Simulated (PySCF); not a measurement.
Structure problem from calculated spectra and properties.

Formula: C4H9NO.

* Triplet: lowest triplet excitation (Tamm–Dancoff): 5.15 eV [TDA PBE0/def2-SVPD]
* 13C NMR: chemical shifts (computed TMS as zero) by class: 161.0 (1 C), 42.3 (1 C), 23.8 (1 C), 12.5 (1 C) ppm [GIAO PBE0/pcSseg-1]
* UV, strongest line: among the 10 lowest singlet transitions: S4 at 7.34 eV (169 nm, f = 0.170) [TDDFT PBE0/def2-SVPD]
* UV, first state: lowest singlet excitation: 5.71 eV (217 nm, f = 0.001) [TDDFT PBE0/def2-SVPD]
* Valence photoelectron: vertical ionisation energy: 9.59 eV [ΔSCF PBE0/def2-SVPD]
* Rotational structure: rotational constants A, B, C: 6.836, 2.052, 1.984 GHz [PBE0-D3(BJ)/def2-SVP]
* Dipole: 3.84 D [PBE0/def2-SVPD]
* Polarisability: 62.2 au [PBE0/def2-SVPD]
* Couplings: largest of the computed one-bond spin–spin couplings (means over like bonds): 13C–1H +193.6, 13C–1H +141.8 (×2), 13C–1H +133.3 (×2), 13C–1H +131.4 (×3), 15N–1H -95.2, 13C–13C +38.1, 13C–13C +37.5, 17O–13C +28.8 Hz [B3LYP/pcJ-1, spin–dipole term left out for some pairs]

Electronic properties: PySCF, gas phase, density fitting. Levels stand in brackets. Geometry: PBE0-D3(BJ)/def2-SVP, one conformer, isolated molecule. NMR values are class means; diastereotopic atoms form classes of their own.

Question: Propose a structure and show how it fits.

Answer: Numbering: `[CH3:1][CH2:2][CH2:3][NH:4][CH:5]=[O:6]`. Its formula, C4H9NO, gives 1 degree of unsaturation: 0 rings and 1 π bond in the structure found. 4 carbons fall into 4 classes; from least to most shielded: amide carbonyl carbon [C5] (161.0 ppm), sp3 carbon bound to nitrogen [C3] (42.3 ppm), chain CH2 carbon [C2] (23.8 ppm), methyl carbon [C1] (12.5 ppm). The couplings run between: +193.6 Hz, amide carbonyl carbon [C5] and its hydrogen; +141.8 Hz, sp3 carbon bound to nitrogen [C3] and its hydrogen (with 1 like pair); +133.3 Hz, chain CH2 carbon [C2] and its hydrogen (with 1 like pair); +131.4 Hz, methyl carbon [C1] and its hydrogen (with 2 like pairs); -95.2 Hz, amide nitrogen [N4] and its hydrogen; +38.1 Hz, methyl carbon [C1] and chain CH2 carbon [C2]; +37.5 Hz, chain CH2 carbon [C2] and sp3 carbon bound to nitrogen [C3]; +28.8 Hz, amide oxygen [O6] and amide carbonyl carbon [C5]. The first electron is taken from the HOMO, whose largest Löwdin shares are 0.54 on the amide oxygen, 0.17 on the amide nitrogen, 0.12 on the amide carbonyl carbon and 0.05 on the formyl hydrogen. The optimised geometry has point group C1 and is an asymmetric top. Structure: `CCCNC=O`. Computed isomers that give other values at the same levels: `C1COCCN1` (rotational constant A: 4.932 GHz; this holds for the one conformer computed); `CC(=O)N(C)C` (rotational constant A: 4.944 GHz; this holds for the one conformer computed); `CCNC(C)=O` (13C chemical shifts (computed TMS as zero) by class: 167.8 (1 C), 34.1 (1 C), 23.8 (1 C), 18.0 (1 C) ppm). The assignments are read from this structure; whether some other isomer fits the data as well wasn't checked.

Shape of the structure used: `[CH3:1][CH2:2][CH2:3][NH:4][CH:5]=[O:6]`: C1–C2–C3–N4 -62°, C2–C3–N4–C5 -79°, C3–N4–C5–O6 -1°.

Wall times with 15 atoms in the input: PBE0/pcSseg-1 NMR shielding (2 runs), 15 to 21 s each; B3LYP/pcJ-1 indirect spin-spin coupling, 38 s; PBE0-D3(BJ)/def2-SVP geometry optimisation (3 runs), 42 to 69 s each; TDDFT PBE0/def2-SVPD, 1.9 min. They ran on one thread of Arm Neoverse V1 (where recorded). This isn't a like-for-like benchmark. Some hosts were shared with other jobs.
